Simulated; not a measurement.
Candidate structures of ZnO, relaxed level by level: ZnO (model structure, from the CsCl type, Pm-3m, No. 221); ZnO (model structure, from the NiAs type, P6₃/mmc, No. 194); rock-salt ZnO (high-pressure phase); wurtzite ZnO; zinc-blende ZnO (metastable phase). Levels: PBEsol (PAW), r²SCAN (PAW).

Q: Which structure has the lowest energy at each level, and how far above it lie the others?

A: Lowest: PBEsol, wurtzite ZnO (within 10 meV/atom of zinc-blende ZnO (metastable phase), too close to call); r²SCAN, wurtzite ZnO (within 10 meV/atom of zinc-blende ZnO (metastable phase), too close to call). Energies above the lowest of these candidates, meV/atom:

```csv
structure,PBEsol,r²SCAN
wurtzite ZnO,0,0
zinc-blende ZnO (metastable phase),7,9
rock-salt ZnO (high-pressure phase),112,103
"ZnO (model structure, from the NiAs type, P6₃/mmc, No. 194)",193,196
"ZnO (model structure, from the CsCl type, Pm-3m, No. 221)",682,742
```

A measured cell is on file for: wurtzite ZnO.

Static-lattice energies; unlike cells have unlike k meshes, which leaves some meV/atom of uncertainty, and other structures than these can lie lower.

Note: the relaxation could not lower the start's symmetry, so the cell can be a saddle point above a distorted one.

A model structure was made by putting elements into a prototype or built by hand; it is no filed structure, need not be a known phase, and can be a saddle point held by its symmetry.

The program is a code for electronic structure.
